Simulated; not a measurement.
Job for the program: R-CCSD(T)/aug-cc-pV(D+d)Z on CH4S (SMILES CS). Files ending in .json are basis or fitting sets from the Basis Set Exchange.

Input:
```yaml
crystal:
  periodic: [false, false, false]
  atoms:
    - {symbol: C, position_ang: [0.19760733, -0.67600537, 4.37613014]}
    - {symbol: S, position_ang: [-1.24684294, 0.38724302, 4.05561676]}
    - {symbol: H, position_ang: [0.73418834, -0.35278569, 5.26541510]}
    - {symbol: H, position_ang: [-0.19557142, -1.67667474, 4.54750115]}
    - {symbol: H, position_ang: [0.86167809, -0.69867504, 3.51495613]}
    - {symbol: H, position_ang: [-0.57177882, 1.53459695, 3.87950661]}
basis:
  gaussian:
    orbitals: aug-cc-pV_D+d_Z.json
magnetization: {spin_polarized: false}
correlation: {method: ccsd_t, electrons: outside_noble_gas}
scf: {lower_state_search: off}
```

It printed:

```
WARN dft: RAYON_NUM_THREADS=1 ignored (pool sized by the plan → 1); use --threads N
Functional definition: HF
these checks for a lower state are left out or cut short: stability, starts, cluster_reference, orbital_swaps, neighbouring_geometries, increment
integrals: 0.10 GiB planned
884 factors; integrals over basis functions are off by at most 9.5e-4 eV
mean field: 0.16 GiB planned
mean field evaluation 1: about -11910.1381 eV, gradient 2.0e1 eV
mean field evaluation 2: about -11910.1380 eV, gradient 2.0e1 eV
mean field evaluation 4: about -11911.3386 eV, gradient 2.3e0 eV
mean field evaluation 8: about -11911.3623 eV, gradient 9.6e-5 eV
mean field -11911.36226337 eV, -437.7344893675 hartree, gradient 1.1e-6 eV, S^2 0.000000; 0 other end points of the search recorded, 0 dependent functions left out
6 core orbitals not correlated
reference -11911.36226337 eV, -437.7344893675 hartree; 7, 7 occupied and 78, 78 virtual orbitals, 884 factors
second order -8.25990067 eV of doubles, -0.00000000 eV of singles
coupled cluster: 0.28 GiB planned
cycle   1  -8.95450851 eV  change   -6.9e-1 eV  update   6.4e-2
cycle   2  -9.21962081 eV  change   -2.7e-1 eV  update   2.0e-2
cycle   3  -9.24623566 eV  change   -2.7e-2 eV  update   5.7e-3
cycle   4  -9.24614518 eV  change    9.0e-5 eV  update   1.6e-3
cycle   5  -9.24588643 eV  change    2.6e-4 eV  update   4.0e-4
cycle   6  -9.24584384 eV  change    4.3e-5 eV  update   1.4e-4
cycle   7  -9.24585477 eV  change   -1.1e-5 eV  update   4.2e-5
cycle   8  -9.24585946 eV  change   -4.7e-6 eV  update   1.5e-5
perturbative correction -0.29732326 eV, -0.0109264284 hartree
Total energy: -11920.90544610 eV, -438.0851948642 hartree
Checks for a lower state left out: stability, starts, cluster_reference, orbital_swaps, neighbouring_geometries, increment
```

The calculation finished and met its thresholds.

Cost: about 2.2 core-seconds (a rough figure).
